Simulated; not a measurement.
Elastic constant C12 (GPa) of solids drawn from the class of oxides, at two levels: PBE (plane waves, PAW), and LDA (PAW).

| solid | PBE | LDA | shift (%) |
|---|---|---|---|
| cubic perovskite BaZrO3 | 79.1 | 87.4 | +10.5 |
| rutile SnO2 | 140 | 179 | +28 |
| rock-salt BaO | 46.0 | 52.5 | +14.1 |
| A-type hexagonal La2O3 | 118 | 141 | +19.5 |
| cubic perovskite BaHfO3 | 78.9 | 87.7 | +11.2 |
| corundum Ga2O3 (metastable phase) | 161 | 191 | +18.6 |
| corundum (α-Al2O3) | 149 | 165 | +10.7 |
| rutile TiO2 | 169 | 220 | +30 |
| α-quartz (SiO2) | -1.01 | 11.2 | not meaningful (PBE value near zero) |

Leaving out α-quartz, whose C12 is near zero and changes sign, the shifts run from +10.5 % to +30 %.

LDA gives the larger value in every row.

The program's runs of these crystals have no spin polarisation.

Spin–orbit coupling is left out, also for the solids with elements from indium on (cubic perovskite BaZrO3, rutile SnO2, rock-salt BaO, A-type hexagonal La2O3, cubic perovskite BaHfO3); its size isn't shown.

Each level is taken at its own relaxed cell. The program's density-functional and Hartree–Fock values are scalar-relativistic unless marked +SOC, with PAW data made under PBE.
